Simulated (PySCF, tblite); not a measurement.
# C₃H₆O₃: protonation, NMR shifts, part 3 of 4

tblite 0.8.0 and PySCF 2.14.0. Atoms count from 0. Earlier steps stand in the parts before.

### Step 21. NMR shifts: GIAO PBE0/pcSseg-1

Job settings and geometry (Å):

```
{"job": {"kind": "nmr", "xc": "PBE0", "basis": "pcSseg-1", "pop": false}, "charge": 0, "multiplicity": 1}
C      2.311063    -0.104138     0.045101
O      1.077182    -0.568178     0.558018
C     -0.001314     0.007318     0.039776
O     -0.003141     0.867590    -0.800031
O     -1.077310    -0.529804     0.602236
C     -2.313633    -0.010748     0.150895
H      2.443185     0.970436     0.241211
H      3.089504    -0.678996     0.559916
H      2.374553    -0.269492    -1.040647
H     -3.092478    -0.564358     0.688113
H     -2.428553    -0.150873    -0.934143
H     -2.394405     1.064069     0.372081
```

Level: GIAO PBE0/pcSseg-1 NMR shielding, non-relativistic, gas phase.

Standard output:

```text
coarse grid: 10240 points
cycle   1  E = -342.9747244559  dE =  1.025e+00  |g| = 9.504e-01  |ddm| = 2.902e+00
cycle   2  E = -342.7269801267  dE =  2.477e-01  |g| = 1.526e+00  |ddm| = 1.252e+00
cycle   3  E = -343.1225921692  dE = -3.956e-01  |g| = 2.450e-01  |ddm| = 8.608e-01
cycle   4  E = -343.1326844412  dE = -1.009e-02  |g| = 7.668e-02  |ddm| = 1.822e-01
cycle   5  E = -343.1336477725  dE = -9.633e-04  |g| = 1.012e-02  |ddm| = 3.816e-02
cycle   6  E = -343.1336690091  dE = -2.124e-05  |g| = 2.840e-03  |ddm| = 9.298e-03
cycle   7  E = -343.1336705957  dE = -1.587e-06  |g| = 4.392e-04  |ddm| = 1.982e-03
final grid: 99480 points
cycle   8  E = -343.1997249957  dE = -1.423e-05  |g| = 1.379e-02  |ddm| = 1.707e-02
cycle   9  E = -343.1996973772  dE =  2.762e-05  |g| = 1.877e-02  |ddm| = 1.529e-02
cycle  10  E = -343.1997576941  dE = -6.032e-05  |g| = 1.266e-03  |ddm| = 9.010e-03
cycle  11  E = -343.1997579771  dE = -2.830e-07  |g| = 2.947e-04  |ddm| = 7.373e-04
cycle  12  E = -343.1997579897  dE = -1.266e-08  |g| = 1.350e-04  |ddm| = 2.488e-04
cycle  13  E = -343.1997579933  dE = -3.536e-09  |g| = 1.531e-05  |ddm| = 8.298e-05
cycle  14  E = -343.1997579933  dE = -4.377e-11  |g| = 4.497e-06  |ddm| = 1.491e-05
converged SCF energy = -343.1997579933

GIAO shielding tensors (ppm)
atom      isotropic    diamagn.    paramagn.     s11        s22        s33       span
  0 C      130.263     243.921    -113.658    102.833    110.118    177.838     75.005
  1 O      193.630     398.310    -204.680     49.783    233.217    297.891    248.108
  2 C       22.470     250.416    -227.946    -63.089     52.217     78.280    141.369
  3 O       24.847     402.881    -378.034   -126.425   -115.231    316.197    442.622
  4 O      193.674     398.302    -204.628     49.809    233.327    297.887    248.077
  5 C      130.230     243.942    -113.711    102.851    110.021    177.819     74.968
  6 H       27.629      28.679      -1.049     24.082     25.423     33.383      9.301
  7 H       27.712      27.579       0.133     23.845     26.005     33.286      9.441
  8 H       27.626      28.769      -1.143     24.087     25.438     33.354      9.268
  9 H       27.709      27.571       0.138     23.851     25.998     33.279      9.428
 10 H       27.602      28.774      -1.172     24.078     25.434     33.293      9.215
 11 H       27.650      28.675      -1.025     24.082     25.433     33.436      9.355
```

It took 11 s on 1 thread of Intel Xeon Platinum 8275CL at 3.00GHz, shared host; peak memory 0.68 GiB.

The references, computed at this level on geometries of the same kind, shield at (ppm): ¹H TMS 31.27, ¹³C TMS 184.4, ¹⁷O H2O 334.6. Their shielding less the atom's gives the shift. The references are single molecules in the gas phase, so shifts against H2O, NH3, PH3, H3PO4 or CFCl3 are not on the usual liquid scales and can be off by tens of ppm. Atoms listed in one row are averaged.

| atoms | environment | σ (ppm) | δ (ppm) | δ scaled to CDCl3 |
| --- | --- | --- | --- | --- |
| C2 | carbonate carbon | 22.5 | 161.9 | 156.7 |
| C0, C5 | methyl carbon bonded to O | 130.2 | 54.2 | 52.1 |
| H6, H7, H8, H9, H10, H11 | hydrogen on a methyl carbon bonded to O | 27.65 | 3.61 | 3.64 |
| O3 | carbonate carbonyl oxygen | 24.8 | 309.7 | – |
| O1, O4 | carbonate alkoxy oxygen | 193.7 | 140.9 | – |

The scaled column applies a straight-line fit of computed shieldings to shifts measured in CDCl3 (root-mean-square error 0.21 ppm for H, 2.0 ppm for C).

### Step 22. NMR shifts (C₃H₇O₃+, CO/C(O)=[O+]/C): GIAO PBE0/pcSseg-1

Job settings and geometry (Å):

```
{"job": {"kind": "nmr", "xc": "PBE0", "basis": "pcSseg-1", "pop": false}, "charge": 1, "multiplicity": 1}
C      2.426367    -0.075280     0.120642
O      1.136774    -0.295071     0.750153
C      0.052523    -0.095787     0.134373
O      0.089794     0.328870    -1.083859
O     -1.015695    -0.337447     0.786272
C     -2.325261    -0.160985     0.213471
H      2.517751     0.981564    -0.158899
H      3.157287    -0.344201     0.888074
H      2.517034    -0.727424    -0.756898
H     -3.026138    -0.443544     1.005368
H     -2.455395    -0.837540    -0.644814
H     -2.480938     0.894989    -0.053432
H     -0.776846     0.457235    -1.504114
```

With the program's defaults for keys left out, this is: GIAO PBE0/pcSseg-1 NMR shielding, non-relativistic, gas phase.

Standard output:

```text
coarse grid: 10856 points
cycle   1  E = -343.3215900964  dE =  1.378e+00  |g| = 8.357e-01  |ddm| = 2.954e+00
cycle   2  E = -343.2224878653  dE =  9.910e-02  |g| = 1.158e+00  |ddm| = 9.403e-01
cycle   3  E = -343.4459664070  dE = -2.235e-01  |g| = 7.942e-02  |ddm| = 5.442e-01
cycle   4  E = -343.4466706930  dE = -7.043e-04  |g| = 4.785e-02  |ddm| = 5.856e-02
cycle   5  E = -343.4470422608  dE = -3.716e-04  |g| = 1.209e-02  |ddm| = 2.926e-02
cycle   6  E = -343.4470672834  dE = -2.502e-05  |g| = 1.793e-03  |ddm| = 6.771e-03
cycle   7  E = -343.4470679029  dE = -6.195e-07  |g| = 6.778e-04  |ddm| = 1.362e-03
final grid: 104856 points
cycle   8  E = -343.5125551800  dE = -1.836e-05  |g| = 1.291e-02  |ddm| = 1.746e-02
cycle   9  E = -343.5125313213  dE =  2.386e-05  |g| = 1.762e-02  |ddm| = 1.366e-02
cycle  10  E = -343.5125836204  dE = -5.230e-05  |g| = 1.608e-03  |ddm| = 8.187e-03
cycle  11  E = -343.5125841239  dE = -5.035e-07  |g| = 2.551e-04  |ddm| = 9.712e-04
cycle  12  E = -343.5125841325  dE = -8.586e-09  |g| = 1.074e-04  |ddm| = 1.660e-04
cycle  13  E = -343.5125841346  dE = -2.120e-09  |g| = 2.237e-05  |ddm| = 6.317e-05
cycle  14  E = -343.5125841347  dE = -9.209e-11  |g| = 5.730e-06  |ddm| = 1.734e-05
converged SCF energy = -343.5125841347

GIAO shielding tensors (ppm)
atom      isotropic    diamagn.    paramagn.     s11        s22        s33       span
  0 C      118.675     245.949    -127.274     85.912     90.016    180.097     94.185
  1 O      150.824     397.145    -246.321     -6.142    185.780    272.834    278.976
  2 C       18.077     252.387    -234.309    -15.935      3.526     66.641     82.576
  3 O      165.108     393.028    -227.920     36.526    188.728    270.070    233.544
  4 O      158.952     397.544    -238.592     -3.556    211.681    268.731    272.287
  5 C      125.537     248.488    -122.952     93.373     98.247    184.990     91.618
  6 H       26.706      27.723      -1.017     23.353     24.589     32.176      8.822
  7 H       26.252      26.008       0.244     22.553     24.427     31.777      9.223
  8 H       26.721      27.639      -0.918     23.360     24.615     32.188      8.828
  9 H       25.965      26.123      -0.158     22.165     24.028     31.702      9.537
 10 H       27.090      28.608      -1.518     23.700     24.757     32.813      9.113
 11 H       27.093      28.760      -1.667     23.708     24.764     32.808      9.100
 12 H       23.568      31.795      -8.227     16.751     22.452     31.503     14.752
```

It took 13 s on 1 thread of Intel Xeon Platinum 8275CL at 3.00GHz, shared host; peak memory 0.71 GiB.

The references, computed at this level on geometries of the same kind, shield at (ppm): ¹H TMS 31.27, ¹³C TMS 184.4, ¹⁷O H2O 334.6. Their shielding less the atom's gives the shift. The references are single molecules in the gas phase, so shifts against H2O, NH3, PH3, H3PO4 or CFCl3 are not on the usual liquid scales and can be off by tens of ppm. Atoms listed in one row are averaged.

| atoms | environment | σ (ppm) | δ (ppm) |
| --- | --- | --- | --- |
| C2 | carbon bonded to 3 O | 18.1 | 166.3 |
| C0, C5 | carbon bonded to O, 3 H | 122.1 | 62.3 |
| H12 | hydrogen on an oxygen bonded to C | 23.57 | 7.70 |
| H6, H7, H8, H9, H10, H11 | hydrogen on a carbon bonded to O | 26.64 | 4.63 |
| O1, O4 | oxygen bonded to 2 C | 154.9 | 179.7 |
| O3 | oxygen bonded to C, H | 165.1 | 169.5 |

### Step 23. NMR shifts (C₃H₇O₃+, COC(=O)[OH+]C): GIAO PBE0/pcSseg-1

Job settings and geometry (Å):

```
{"job": {"kind": "nmr", "xc": "PBE0", "basis": "pcSseg-1", "pop": false}, "charge": 1, "multiplicity": 1}
C      2.491387    -0.035975     0.106306
O      1.132762    -0.356628     0.568301
C     -0.090330     0.113285    -0.131167
O      0.037684     0.688349    -1.141450
O     -1.052565    -0.272655     0.618793
C     -2.407537     0.031169     0.179546
H      2.932435     0.666746     0.821989
H      3.038319    -0.982354     0.037755
H      2.352403     0.422957    -0.878855
H     -3.057251    -0.413745     0.938114
H     -2.575035    -0.423904    -0.804537
H     -2.533532     1.120171     0.137124
H      1.004151    -0.767675     1.445448
```

Level: GIAO PBE0/pcSseg-1 NMR shielding, non-relativistic, gas phase.

Standard output:

```text
coarse grid: 10856 points
cycle   1  E = -343.2589486707  dE =  1.293e+00  |g| = 9.102e-01  |ddm| = 2.949e+00
cycle   2  E = -342.7958790462  dE =  4.631e-01  |g| = 1.852e+00  |ddm| = 1.508e+00
cycle   3  E = -343.4040181279  dE = -6.081e-01  |g| = 2.848e-01  |ddm| = 1.096e+00
cycle   4  E = -343.4163211757  dE = -1.230e-02  |g| = 1.044e-01  |ddm| = 1.918e-01
cycle   5  E = -343.4181400160  dE = -1.819e-03  |g| = 1.926e-02  |ddm| = 5.402e-02
cycle   6  E = -343.4181888149  dE = -4.880e-05  |g| = 8.612e-03  |ddm| = 1.241e-02
cycle   7  E = -343.4182015433  dE = -1.273e-05  |g| = 8.375e-04  |ddm| = 4.208e-03
cycle   8  E = -343.4182016953  dE = -1.520e-07  |g| = 1.751e-04  |ddm| = 7.051e-04
final grid: 104856 points
cycle   9  E = -343.4852931364  dE = -1.797e-05  |g| = 1.397e-02  |ddm| = 1.828e-02
cycle  10  E = -343.4852635677  dE =  2.957e-05  |g| = 1.929e-02  |ddm| = 1.513e-02
cycle  11  E = -343.4853267825  dE = -6.321e-05  |g| = 1.865e-03  |ddm| = 9.056e-03
cycle  12  E = -343.4853273970  dE = -6.145e-07  |g| = 4.299e-04  |ddm| = 1.090e-03
cycle  13  E = -343.4853274261  dE = -2.905e-08  |g| = 1.470e-04  |ddm| = 3.026e-04
cycle  14  E = -343.4853274304  dE = -4.340e-09  |g| = 2.837e-05  |ddm| = 9.612e-05
cycle  15  E = -343.4853274306  dE = -1.194e-10  |g| = 1.322e-05  |ddm| = 2.167e-05
converged SCF energy = -343.4853274306

GIAO shielding tensors (ppm)
atom      isotropic    diamagn.    paramagn.     s11        s22        s33       span
  0 C      117.693     245.056    -127.363     71.802     95.848    185.429    113.627
  1 O      208.360     403.330    -194.971    137.824    147.563    339.692    201.868
  2 C       42.020     253.386    -211.365    -72.932     19.540    179.453    252.386
  3 O       24.949     399.666    -374.717   -143.659    -45.985    264.492    408.151
  4 O      187.640     402.036    -214.396     63.665    232.079    267.176    203.511
  5 C      116.643     245.062    -128.419     82.577     84.941    182.410     99.833
  6 H       26.650      26.190       0.460     22.604     24.476     32.869     10.266
  7 H       26.539      25.893       0.646     22.553     24.419     32.643     10.090
  8 H       25.425      27.482      -2.057     22.111     24.567     29.597      7.486
  9 H       26.547      26.590      -0.043     22.968     24.494     32.178      9.210
 10 H       26.547      27.480      -0.933     23.180     24.200     32.260      9.081
 11 H       26.561      27.393      -0.832     23.161     24.212     32.310      9.149
 12 H       24.547      32.457      -7.910     15.437     23.589     34.616     19.179
```

It took 13 s on 1 thread of Intel Xeon Platinum 8275CL at 3.00GHz, shared host; peak memory 0.71 GiB.

The references, computed at this level on geometries of the same kind, shield at (ppm): ¹H TMS 31.27, ¹³C TMS 184.4, ¹⁷O H2O 334.6. Their shielding less the atom's gives the shift. The references are single molecules in the gas phase, so shifts against H2O, NH3, PH3, H3PO4 or CFCl3 are not on the usual liquid scales and can be off by tens of ppm. Atoms listed in one row are averaged.

| atoms | environment | σ (ppm) | δ (ppm) |
| --- | --- | --- | --- |
| C2 | carbon bonded to 3 O | 42.0 | 142.4 |
| C5 | carbon bonded to O, 3 H | 116.6 | 67.8 |
| C0 | carbon bonded to O, 3 H | 117.7 | 66.7 |
| H12 | hydrogen on an oxygen bonded to 2 C | 24.55 | 6.72 |
| H6, H7, H8 | hydrogen on a carbon bonded to O | 26.20 | 5.06 |
| H9, H10, H11 | hydrogen on a carbon bonded to O | 26.55 | 4.72 |
| O3 | oxygen bonded to C | 24.9 | 309.6 |
| O4 | oxygen bonded to 2 C | 187.6 | 146.9 |
| O1 | oxygen bonded to 2 C, H | 208.4 | 126.2 |

### Step 24. Spectra of the species

Job settings and geometry (Å):

```
{"job": {"kind": "pa", "geom": {"xc": "PBE0", "basis": "def2-SVP", "d3": "d3bj", "grid": 1}, "level": {"xc": "wB97X", "basis": "def2-TZVP", "d3": "d3bj", "solvents": ["1,4-dioxane", "methanol"]}, "spectra": true}, "charge": 0, "multiplicity": 1}
C      2.311063    -0.104138     0.045101
O      1.077182    -0.568178     0.558018
C     -0.001314     0.007318     0.039776
O     -0.003141     0.867590    -0.800031
O     -1.077310    -0.529804     0.602236
C     -2.313633    -0.010748     0.150895
H      2.443185     0.970436     0.241211
H      3.089504    -0.678996     0.559916
H      2.374553    -0.269492    -1.040647
H     -3.092478    -0.564358     0.688113
H     -2.428553    -0.150873    -0.934143
H     -2.394405     1.064069     0.372081
```

Standard output:

```text
nmr COC(=O)OC +0: GIAO PBE0/pcSseg-1 NMR shielding, non-relativistic, gas phase
nmr CO/C(O)=[O+]/C +1: GIAO PBE0/pcSseg-1 NMR shielding, non-relativistic, gas phase
nmr COC(=O)[OH+]C +1: GIAO PBE0/pcSseg-1 NMR shielding, non-relativistic, gas phase
```

Wall time 37 s (1 thread of Intel Xeon Platinum 8275CL at 3.00GHz, shared host); peak memory 0.71 GiB.

This step only lists the spectra that were run on the species above.

### Step 25. Single point (C₃H₆O₃): BHandHLYP/6-31+G*

Geometry: PBE0-D3(BJ)/def2-SVP.

Settings changed since step 24:

```diff
@@ -1,2 +1,2 @@
-{"job": {"kind": "pa", "geom": {"xc": "PBE0", "basis": "def2-SVP", "d3": "d3bj", "grid": 1}, "level": {"xc": "wB97X", "basis": "def2-TZVP", "d3": "d3bj", "solvents": ["1,4-dioxane", "methanol"]}, "spectra": true}, "charge": 0, "multiplicity": 1}
+{"job": {"kind": "sp", "xc": "BHandHLYP", "basis": "6-31+G*", "grid": 2}, "charge": 0, "multiplicity": 1}
 C      2.311063    -0.104138     0.045101
```

Standard output:

```text
coarse grid: 10240 points
cycle   1  E = -343.3096198220  dE =  1.152e+00  |g| = 8.957e-01  |ddm| = 3.195e+00
cycle   2  E = -343.2520176506  dE =  5.760e-02  |g| = 1.090e+00  |ddm| = 1.697e+00
cycle   3  E = -343.4603238868  dE = -2.083e-01  |g| = 1.290e-01  |ddm| = 1.095e+00
cycle   4  E = -343.4629428119  dE = -2.619e-03  |g| = 6.009e-02  |ddm| = 1.465e-01
cycle   5  E = -343.4636038289  dE = -6.610e-04  |g| = 4.239e-03  |ddm| = 5.596e-02
cycle   6  E = -343.4636096234  dE = -5.794e-06  |g| = 1.249e-03  |ddm| = 8.344e-03
final grid: 99480 points
cycle   7  E = -343.4292814098  dE = -8.147e-06  |g| = 2.856e-03  |ddm| = 1.389e-02
cycle   8  E = -343.4292819858  dE = -5.759e-07  |g| = 2.636e-03  |ddm| = 4.672e-03
cycle   9  E = -343.4292834896  dE = -1.504e-06  |g| = 4.841e-04  |ddm| = 2.687e-03
cycle  10  E = -343.4292835349  dE = -4.524e-08  |g| = 1.579e-04  |ddm| = 4.806e-04
cycle  11  E = -343.4292835406  dE = -5.734e-09  |g| = 4.117e-05  |ddm| = 2.260e-04
converged SCF energy = -343.4292835406
```

Run time: 4.2 s. Hardware: 1 thread of Intel Xeon Platinum 8275CL at 3.00GHz, shared host; peak memory 0.56 GiB.

### Step 26. Single point (C₃H₇O₃+, CO/C(O)=[O+]/C): BHandHLYP/6-31+G*

Geometry: PBE0-D3(BJ)/def2-SVP.

Job settings and geometry (Å):

```
{"job": {"kind": "sp", "xc": "BHandHLYP", "basis": "6-31+G*", "grid": 2}, "charge": 1, "multiplicity": 1}
C      2.426367    -0.075280     0.120642
O      1.136774    -0.295071     0.750153
C      0.052523    -0.095787     0.134373
O      0.089794     0.328870    -1.083859
O     -1.015695    -0.337447     0.786272
C     -2.325261    -0.160985     0.213471
H      2.517751     0.981564    -0.158899
H      3.157287    -0.344201     0.888074
H      2.517034    -0.727424    -0.756898
H     -3.026138    -0.443544     1.005368
H     -2.455395    -0.837540    -0.644814
H     -2.480938     0.894989    -0.053432
H     -0.776846     0.457235    -1.504114
```

Standard output:

```text
coarse grid: 10856 points
cycle   1  E = -343.6423721454  dE =  1.543e+00  |g| = 8.070e-01  |ddm| = 3.257e+00
cycle   2  E = -343.6588189028  dE = -1.645e-02  |g| = 8.083e-01  |ddm| = 1.261e+00
cycle   3  E = -343.7739557486  dE = -1.151e-01  |g| = 6.949e-02  |ddm| = 6.034e-01
cycle   4  E = -343.7747349299  dE = -7.792e-04  |g| = 2.712e-02  |ddm| = 7.458e-02
cycle   5  E = -343.7748670688  dE = -1.321e-04  |g| = 1.068e-02  |ddm| = 2.769e-02
cycle   6  E = -343.7748879220  dE = -2.085e-05  |g| = 1.902e-03  |ddm| = 8.788e-03
cycle   7  E = -343.7748886958  dE = -7.738e-07  |g| = 2.737e-04  |ddm| = 1.859e-03
final grid: 104856 points
cycle   8  E = -343.7401002112  dE = -9.651e-06  |g| = 2.443e-03  |ddm| = 1.427e-02
cycle   9  E = -343.7401008863  dE = -6.752e-07  |g| = 2.002e-03  |ddm| = 3.361e-03
cycle  10  E = -343.7401017549  dE = -8.686e-07  |g| = 2.916e-04  |ddm| = 1.424e-03
cycle  11  E = -343.7401017697  dE = -1.473e-08  |g| = 1.433e-04  |ddm| = 3.466e-04
cycle  12  E = -343.7401017737  dE = -4.087e-09  |g| = 2.860e-05  |ddm| = 1.335e-04
converged SCF energy = -343.7401017737
```

Run time: 4.8 s. Hardware: 1 thread of Intel Xeon Platinum 8275CL at 3.00GHz, shared host; peak memory 0.56 GiB.

### Step 27. Single point (C₃H₇O₃+, COC(=O)[OH+]C): BHandHLYP/6-31+G*

Geometry: PBE0-D3(BJ)/def2-SVP.

Job settings and geometry (Å):

```
{"job": {"kind": "sp", "xc": "BHandHLYP", "basis": "6-31+G*", "grid": 2}, "charge": 1, "multiplicity": 1}
C      2.491387    -0.035975     0.106306
O      1.132762    -0.356628     0.568301
C     -0.090330     0.113285    -0.131167
O      0.037684     0.688349    -1.141450
O     -1.052565    -0.272655     0.618793
C     -2.407537     0.031169     0.179546
H      2.932435     0.666746     0.821989
H      3.038319    -0.982354     0.037755
H      2.352403     0.422957    -0.878855
H     -3.057251    -0.413745     0.938114
H     -2.575035    -0.423904    -0.804537
H     -2.533532     1.120171     0.137124
H      1.004151    -0.767675     1.445448
```

Standard output:

```text
coarse grid: 10856 points
cycle   1  E = -343.5782890637  dE =  1.434e+00  |g| = 8.788e-01  |ddm| = 3.181e+00
cycle   2  E = -343.4430239804  dE =  1.353e-01  |g| = 1.282e+00  |ddm| = 1.810e+00
cycle   3  E = -343.7394562576  dE = -2.964e-01  |g| = 1.596e-01  |ddm| = 1.107e+00
cycle   4  E = -343.7434724555  dE = -4.016e-03  |g| = 6.837e-02  |ddm| = 1.471e-01
cycle   5  E = -343.7443259206  dE = -8.535e-04  |g| = 1.099e-02  |ddm| = 5.575e-02
cycle   6  E = -343.7443528353  dE = -2.691e-05  |g| = 3.906e-03  |ddm| = 1.091e-02
cycle   7  E = -343.7443563624  dE = -3.527e-06  |g| = 1.471e-03  |ddm| = 4.164e-03
final grid: 104856 points
cycle   8  E = -343.7108118078  dE = -1.118e-05  |g| = 2.884e-03  |ddm| = 1.299e-02
cycle   9  E = -343.7108125938  dE = -7.860e-07  |g| = 2.540e-03  |ddm| = 4.178e-03
cycle  10  E = -343.7108139244  dE = -1.331e-06  |g| = 4.980e-04  |ddm| = 2.059e-03
cycle  11  E = -343.7108139707  dE = -4.628e-08  |g| = 1.835e-04  |ddm| = 4.244e-04
cycle  12  E = -343.7108139778  dE = -7.111e-09  |g| = 7.006e-05  |ddm| = 2.491e-04
converged SCF energy = -343.7108139778
```

It took 4.8 s on 1 thread of Intel Xeon Platinum 8275CL at 3.00GHz, shared host; peak memory 0.57 GiB.

### Step 28. Protonation: BHandHLYP/6-31+G*

This step combines the energies above: geometries from PBE0-D3(BJ)/def2-SVP, zero-point and thermal terms from GFN2-xTB.

Job settings and geometry (Å):

```
{"job": {"kind": "pa", "geom": {"xc": "PBE0", "basis": "def2-SVP", "d3": "d3bj", "grid": 1}, "level": {"xc": "BHandHLYP", "basis": "6-31+G*"}}, "charge": 0, "multiplicity": 1}
C      2.311063    -0.104138     0.045101
O      1.077182    -0.568178     0.558018
C     -0.001314     0.007318     0.039776
O     -0.003141     0.867590    -0.800031
O     -1.077310    -0.529804     0.602236
C     -2.313633    -0.010748     0.150895
H      2.443185     0.970436     0.241211
H      3.089504    -0.678996     0.559916
H      2.374553    -0.269492    -1.040647
H     -3.092478    -0.564358     0.688113
H     -2.428553    -0.150873    -0.934143
H     -2.394405     1.064069     0.372081
```

Output (the driver's rows laid out field by field):

```text
protonation site by site, BHandHLYP/6-31+G* // PBE0-D3(BJ)/def2-SVP

row 1
  formula                 C3H7O3
  charge                  1
  multiplicity            1
  smiles                  CO/C(O)=[O+]/C
  kept                    yes
  pieces                  1
  point_group             Cs
  atom                    3
  element                 O
  electronic              816.05
  enthalpy                794.54
  free_energy             762.73
  share_gas               1.0

row 2
  formula                 C3H7O3
  charge                  1
  multiplicity            1
  smiles                  COC(=O)[OH+]C
  kept                    yes
  pieces                  1
  point_group             C1
  atom                    1
  element                 O
  electronic              739.16
  enthalpy                718.69
  free_energy             692.58
  share_gas               5.132e-13
```

Run time: 14 s. Hardware: 1 thread of Intel Xeon Platinum 8275CL at 3.00GHz, shared host; peak memory 0.57 GiB.

Energy given off on adding a proton (kJ/mol, gas phase, 298 K for the thermal columns):

| site | product | electronic | enthalpy | free energy |
| --- | --- | --- | --- | --- |
| O3 | CO/C(O)=[O+]/C | 816.0 | 794.5 | 762.7 |
| O1 | COC(=O)[OH+]C | 739.2 | 718.7 | 692.6 |

(Continued in part 4 of 4.)
